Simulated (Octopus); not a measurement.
# SiH4O (silanol), step by step, part 2 of 2

Octopus 16.4.

### Step 3. The polarisability at PZ81 LDA (scalar, in the pseudopotentials, pseudodojo_pbesol potentials, box margin 3.5 angstrom, extra states 0, frequencies ev (0) eV, grid spacing 0.19 angstrom) (run 2)

Input file geometry.xyz:

```xyz
6

O      0.636700    -1.030300     0.419000
Si    -0.035700     0.346500    -0.187000
H      0.069100    -1.629200     0.904700
H     -1.128300     0.045700    -1.152800
H      1.060500     1.064900    -0.875600
H     -0.602300     1.202400     0.891700
```

The run is started by

```
OMP_NUM_THREADS=1 octopus > em_resp.log
```

The program printed:

```text
Version                : 16.4
************************** Calculation Mode **************************
Input: [CalculationMode = em_resp]
Input: [SpinComponents = unpolarized]
******************************* Space ********************************
Octopus will run in 3 dimension(s).
Octopus will treat the system as periodic in 0 dimension(s).
Input: [AllElectronType = no]
Input: [PseudopotentialSet = pseudodojo_pbesol]
Reading Coordinates from geometry.xyz
****************************** Species *******************************
  Species 'O'
    type             : pseudopotential
    file format      : UPF2
    valence charge   : 6.0
    atomic number    :   8
    form on file     : kleinman-bylander
    lmax             : 2
    llocal           : -1
    projectors per l : 2
    total projectors : 6
    application form : kleinman-bylander
    orbitals         :  4
    bound orbitals   :  4
  Species 'Si'
    type             : pseudopotential
    file format      : UPF2
    valence charge   : 4.0
    atomic number    :  14
    form on file     : kleinman-bylander
    lmax             : 2
    llocal           : -1
    projectors per l : 2
    total projectors : 6
    application form : kleinman-bylander
    orbitals         :  4
    bound orbitals   :  4
  Species 'H'
    type             : pseudopotential
    file format      : UPF2
    valence charge   : 1.0
    atomic number    :   1
    form on file     : kleinman-bylander
    lmax             : 1
    llocal           : -1
    projectors per l : 2
    total projectors : 4
    application form : kleinman-bylander
    orbitals         :  1
    bound orbitals   :  1
***************************** Symmetries *****************************
Symmetry elements :
Symmetry group    : C1
Input: [CurvMethod = curv_affine]
Input: [DerivativesStencil = stencil_star]
Input: [SmearingFunction = semiconducting]
Input: [SymmetrizeDensity = no]
******************************* States *******************************
Total electronic charge  =       14.000
Number of states         =        7
States block-size        =        4
************************** Parallelization ***************************
Info: Octopus will run in *serial*
******************************** Grid ********************************
Simulation Box:
  Type = minimum
  Radius  [A] =   3.500
Main mesh:
  Spacing [A] = ( 0.190, 0.190, 0.190)    volume/point [A^3] =      0.00686
  # inner mesh =      60358
  # total mesh =      90572
  Grid Cutoff [eV] =  1041.634699    Grid Cutoff [Ry] =    76.558745
Input: [StatesPack = yes]
** Warning:
**   The XCFunctional that you selected does not match the one used
**   to generate the pseudopotentials.
Input: [StatesOrthogonalization = cholesky_serial]
**************************** Theory Level ****************************
Input: [TheoryLevel = kohn_sham]
Exchange-correlation:
  Exchange
    Slater exchange (LDA)
  Correlation
    Perdew & Zunger (Modified) (LDA)
****************************** Hartree *******************************
Input: [DressedOrbitals = no]
The chosen Poisson solver is 'interpolating scaling functions'
Input: [FilterPotentials = filter_TS]
Info: Pseudopotential for O
  Radii for localized parts:
    local part     =  1.2 A
    non-local part =  1.2 A
    orbitals       =  3.8 A
Info: Pseudopotential for Si
  Radii for localized parts:
    local part     =  1.2 A
    non-local part =  1.5 A
    orbitals       =  5.8 A
Info: Pseudopotential for H
  Radii for localized parts:
    local part     =  1.1 A
    non-local part =  0.8 A
    orbitals       =  4.6 A
Input: [RelativisticCorrection = non_relativistic]
Input: [DFTULevel = dft_u_none]
Input: [MagneticConstrain = 0]
****************** Approximate memory requirements *******************
Mesh
  global  :       0.7 MiB
  local   :       2.8 MiB
  total   :       3.5 MiB
States
  real    :       4.8 MiB (par_kpoints + par_states + par_domains)
  complex :       9.7 MiB (par_kpoints + par_states + par_domains)
Info: Generating external potential
      done.
Input: [InteractionTiming = timing_exact]
Info: Octopus initialization completed.
Info: Starting calculation mode.
Input: [EMPerturbationType = electric]
[... 7 lines left out ...]
** Warning:
[... 11 lines left out ...]
** Warning:
[... 9 lines left out ...]
** Warning:
[... 1 line left out ...]
** Warning:
[... 1 line left out ...]
** Warning:
[... 129 lines left out ...]
Info: SCF for response converged in   14 iterations.
[... 129 lines left out ...]
Info: SCF for response converged in   14 iterations.
[... 8 lines left out ...]
    1    3            1.438139      21        0.865690E-02
[... 4 lines of this table left out ...]
SCF Residual:     0.191586E+01 (abs),     0.136847E+00 (rel)
--------------------------------------------
LR SCF Iteration:   2
Frequency:             0.000000 Eta :             0.000000
   ik  ist                norm   iters            residual
    1    1            0.160286      13        0.102716E-02
    1    2            0.712334      13        0.383064E-02
    1    3            1.228681      13        0.919558E-02
[... 4 lines of this table left out ...]
SCF Residual:     0.885577E+00 (abs),     0.632555E-01 (rel)
--------------------------------------------
LR SCF Iteration:   3
Frequency:             0.000000 Eta :             0.000000
   ik  ist                norm   iters            residual
    1    1            0.155370      13        0.717271E-03
    1    2            0.595439      13        0.363321E-02
    1    3            1.069733      13        0.821822E-02
[... 4 lines of this table left out ...]
SCF Residual:     0.234057E+00 (abs),     0.167183E-01 (rel)
--------------------------------------------
LR SCF Iteration:   4
Frequency:             0.000000 Eta :             0.000000
   ik  ist                norm   iters            residual
    1    1            0.147614      11        0.669741E-03
    1    2            0.583218      11        0.116990E-02
    1    3            1.047633      11        0.213239E-02
[... 4 lines of this table left out ...]
SCF Residual:     0.956210E-01 (abs),     0.683007E-02 (rel)
--------------------------------------------
LR SCF Iteration:   5
Frequency:             0.000000 Eta :             0.000000
   ik  ist                norm   iters            residual
    1    1            0.143511      12        0.229295E-03
    1    2            0.578230      12        0.430450E-03
    1    3            1.037888      12        0.807651E-03
[... 4 lines of this table left out ...]
SCF Residual:     0.183697E-01 (abs),     0.131212E-02 (rel)
--------------------------------------------
LR SCF Iteration:   6
Frequency:             0.000000 Eta :             0.000000
   ik  ist                norm   iters            residual
    1    1            0.143440      12        0.416974E-04
    1    2            0.577187      12        0.111264E-03
    1    3            1.037976      12        0.103473E-03
[... 4 lines of this table left out ...]
SCF Residual:     0.394675E-02 (abs),     0.281911E-03 (rel)
--------------------------------------------
LR SCF Iteration:   7
Frequency:             0.000000 Eta :             0.000000
   ik  ist                norm   iters            residual
    1    1            0.143539      13        0.555275E-05
    1    2            0.576987      13        0.160487E-04
    1    3            1.037525      13        0.350542E-04
[... 4 lines of this table left out ...]
SCF Residual:     0.211328E-02 (abs),     0.150949E-03 (rel)
--------------------------------------------
LR SCF Iteration:   8
Frequency:             0.000000 Eta :             0.000000
   ik  ist                norm   iters            residual
    1    1            0.143539      12        0.344135E-05
    1    2            0.576938      12        0.104036E-04
    1    3            1.037315      12        0.178446E-04
[... 4 lines of this table left out ...]
SCF Residual:     0.111550E-02 (abs),     0.796783E-04 (rel)
--------------------------------------------
LR SCF Iteration:   9
Frequency:             0.000000 Eta :             0.000000
   ik  ist                norm   iters            residual
    1    1            0.143525      13        0.286107E-05
    1    2            0.576973      13        0.636960E-05
    1    3            1.037236      13        0.801588E-05
[... 4 lines of this table left out ...]
SCF Residual:     0.189760E-03 (abs),     0.135543E-04 (rel)
--------------------------------------------
LR SCF Iteration:  10
Frequency:             0.000000 Eta :             0.000000
   ik  ist                norm   iters            residual
    1    1            0.143526      13        0.876420E-06
    1    2            0.576986      13        0.937721E-06
    1    3            1.037250      13        0.121636E-05
[... 4 lines of this table left out ...]
SCF Residual:     0.875398E-04 (abs),     0.625284E-05 (rel)
--------------------------------------------
LR SCF Iteration:  11
Frequency:             0.000000 Eta :             0.000000
   ik  ist                norm   iters            residual
    1    1            0.143524      10        0.692300E-06
    1    2            0.576981      10        0.981468E-06
    1    3            1.037252      10        0.925869E-06
[... 4 lines of this table left out ...]
SCF Residual:     0.398519E-04 (abs),     0.284657E-05 (rel)
--------------------------------------------
LR SCF Iteration:  12
Frequency:             0.000000 Eta :             0.000000
   ik  ist                norm   iters            residual
    1    1            0.143523       7        0.792879E-06
    1    2            0.576980       7        0.873327E-06
    1    3            1.037252       7        0.723881E-06
[... 4 lines of this table left out ...]
SCF Residual:     0.183202E-04 (abs),     0.130858E-05 (rel)
--------------------------------------------
LR SCF Iteration:  13
Frequency:             0.000000 Eta :             0.000000
   ik  ist                norm   iters            residual
    1    1            0.143523       5        0.901569E-06
    1    2            0.576981       5        0.971690E-06
    1    3            1.037251       5        0.954029E-06
[... 4 lines of this table left out ...]
SCF Residual:     0.729143E-05 (abs),     0.520817E-06 (rel)
--------------------------------------------
Info: SCF for response converged in   13 iterations.
      Total Hamiltonian applications:    1169
Info: Calculating polarizabilities.
Octopus emitted 4 warnings.
Octopus used 2 experimental features:
  Since you used one or more experimental features, results are likely
  wrong and should not  be considered as valid scientific data.  Check
  or contact the octopus developers for details.
```

Wall time 20 s (1 thread of Intel Xeon at 2.70GHz, shared host); peak memory 0.097 GiB.

### Step 4. What came out

The summary covers parts 1 to 2.

```
                                   quantity         value
              run 1, PZ81 LDA: total energy  -23.02666 Eh
             run 1, PZ81 LDA: dipole moment        1.27 D
               run 1, PZ81 LDA: HOMO energy      -7.32 eV
run 2, PZ81 LDA: mean static polarisability    35.0 bohr³
```
